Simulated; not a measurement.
Species: sum formula SiH₃F (charge 0, singlet). 
Coordinates optimised at B3LYP-D3(BJ)/def2-TZVP:
```xyz
5

Si    -0.4984     0.0049     0.0640
F      1.0946    -0.0107    -0.1405
H     -0.9841     1.3772    -0.1865
H     -1.0980    -0.9433    -0.8970
H     -0.7911    -0.4059     1.4523
```

Total electronic energies in hartree. Cores are frozen in the correlated levels unless marked. No spin-orbit coupling. Non-relativistic. CBS marks a two-point X^-3 extrapolation of the correlation energy; Hartree-Fock from the larger set (for Q and 5 zeta extrapolated as (X+1)exp(-9√X)).

```tsv
level	program	energy (Eh)
HF/def2-SVPD	unnamed code	-390.00204
HF/cc-pVTZ	unnamed code	-390.22540
HF/def2-QZVPP	unnamed code	-390.24657
PBE-D4/def2-TZVPD	unnamed code + dftd4	-390.98835
revPBE-D3(BJ)/def2-TZVPD	unnamed code + dftd3	-391.14867
MP2/aug-cc-pV(Q+d)Z	unnamed code	-390.66743
RI-MP2/def2-QZVPPD	unnamed code	-390.66401
CCSD/6-31G*	unnamed code	-390.41897
CCSD/cc-pVTZ	unnamed code	-390.63086
CCSD/CBS(cc-pV(T+d)Z,cc-pV(Q+d)Z)	unnamed code	-390.7029
CCSD/CBS(def2-TZVPP,def2-QZVPP)	unnamed code	-390.7040
CCSD(T)/6-31G*	unnamed code	-390.42347
CCSD(T)/def2-TZVPP	unnamed code	-390.64697
CCSD(T) with core electrons (1s frozen past Ne)/cc-pwCVTZ	unnamed code	-390.96959
CCSD(T)/CBS(cc-pV(Q+d)Z,cc-pV(5+d)Z)	unnamed code	-390.7201
```

Totals of different functionals don't rank their quality; only differences between species are comparable.
